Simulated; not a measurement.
Consider the isomerisation: `C=COCOC` → `CCC(=O)OC`.

Gas-phase electronic energies from the program, PBE0-D4/def2-TZVP geometries. CBS: MP2 limit from def2 TZ/QZ plus the TZ coupled-cluster correction, frozen cores. DFT in def2-TZVPP. Each species was taken in one conformer, which may not be the lowest.

| species | PBE energy (Eh) |
| --- | --- |
| `C=COCOC` | -307.39049 |
| `CCC(=O)OC` | -307.45507 |

Q: Work out ΔE.

A: ΔE = (-307.45507) − (-307.39049) = -0.06458 Eh = -40.5 kcal/mol. CCSD(T)/CBS gives -39.8 kcal/mol.

Largest T1 diagnostic among the species: 0.013.

From PBE to PBE0 (25 % exact exchange), in def2-TZVPP and without D4, ΔE moves by −0.7 kcal/mol.

Wall time of a run on species here: PBE0-D4/def2-TZVP vibrational analysis, 2.1 min. It ran on one NVIDIA H100 GPU, with 2 threads (processor not recorded). Shared GPU; development build.
